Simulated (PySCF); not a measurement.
Molecule: SMILES CNC(C)=S, C3H7NS.

Atoms are numbered as in `[CH3:1][NH:2][C:3]([CH3:4])=[S:5]`. Each H is labelled by its parent atom.

Geometry PBE0-D3(BJ)/def2-SVP throughout; GIAO in PySCF 2.14.0 with density-fitted response routines, gas phase, one conformer, non-relativistic; equivalent atoms averaged; basis pcSseg-2.

Problem. How do the absolute shieldings σ depend on the functional? (ppm; last column core-seconds on 1 thread of an x86-64 server CPU, shared host; the GGAs took longer than the global hybrids here, which isn't the general rule, and the cause wasn't traced)

Solution. 
| functional | kind | C3 | C4 | C1 | N2 | S5 | H(N2) | H(C1) | H(C4) | core-s |
| --- | --- | --- | --- | --- | --- | --- | --- | --- | --- | --- |
| HF | Hartree–Fock | -44.7 | 158.2 | 161.6 | 125.2 | 281.1 | 26.04 | 28.29 | 29.25 | 25 |
| LDA | LDA | -28.0 | 145.3 | 147.9 | 98.6 | 129.5 | 24.36 | 27.24 | 28.25 | 43 |
| PBE | GGA | -24.0 | 144.7 | 146.6 | 99.1 | 170.3 | 24.85 | 27.66 | 28.68 | 59 |
| BLYP | GGA | -31.9 | 140.0 | 142.0 | 95.0 | 142.4 | 25.12 | 27.81 | 28.87 | 60 |
| BP86 | GGA | -24.5 | 144.3 | 146.2 | 98.9 | 165.5 | 24.95 | 27.72 | 28.74 | 61 |
| OPBE | GGA | -9.7 | 150.8 | 151.7 | 106.6 | 220.4 | 24.79 | 27.74 | 28.73 | 63 |
| KT2 | GGA | -12.5 | 148.3 | 150.0 | 105.8 | 241.0 | 24.96 | 27.65 | 28.70 | 61 |
| KT3 | GGA | -11.5 | 147.8 | 148.8 | 106.0 | 240.6 | 25.09 | 27.85 | 28.89 | 50 |
| B97-D | GGA | -20.8 | 144.6 | 146.1 | 102.2 | 180.1 | 25.15 | 27.87 | 28.90 | 59 |
| B3LYP | global hybrid | -36.5 | 144.3 | 146.7 | 100.9 | 157.5 | 25.29 | 27.88 | 28.92 | 46 |
| PBE0 | global hybrid | -29.9 | 149.5 | 151.9 | 106.0 | 189.3 | 25.10 | 27.79 | 28.79 | 44 |
| mPW1PW91 | global hybrid | -31.3 | 148.9 | 151.1 | 105.1 | 183.0 | 25.18 | 27.84 | 28.85 | 44 |
| WP04 | global hybrid | -44.4 | 137.1 | 138.2 | 92.5 | 109.2 | 25.57 | 28.24 | 29.25 | 41 |
| B97-2 | global hybrid | -26.0 | 149.1 | 151.1 | 106.9 | 198.0 | 25.24 | 27.90 | 28.91 | 39 |
| BHandHLYP | global hybrid | -42.3 | 149.8 | 152.7 | 109.9 | 192.3 | 25.54 | 27.99 | 29.00 | 35 |
| CAM-B3LYP | range-separated hybrid | -42.9 | 147.7 | 150.7 | 106.9 | 157.8 | 25.35 | 27.86 | 28.89 | 48 |
| wB97X-D | range-separated hybrid | -36.9 | 149.4 | 152.0 | 107.1 | 181.0 | 25.33 | 27.93 | 28.93 | 51 |
| LC-wPBE | range-separated hybrid | -43.0 | 153.4 | 156.3 | 114.3 | 176.2 | 25.36 | 27.95 | 28.92 | 64 |

Problem. Which nucleus moves most, in ppm?

Solution. S5 (thione sulfur): from 109.2 ppm with WP04 to 281.1 ppm with HF. The smallest spread is 1.00 ppm, at H(C4). Proton shifts span only some 12 ppm, so a few tenths of a ppm matter as much there as several ppm in carbon.
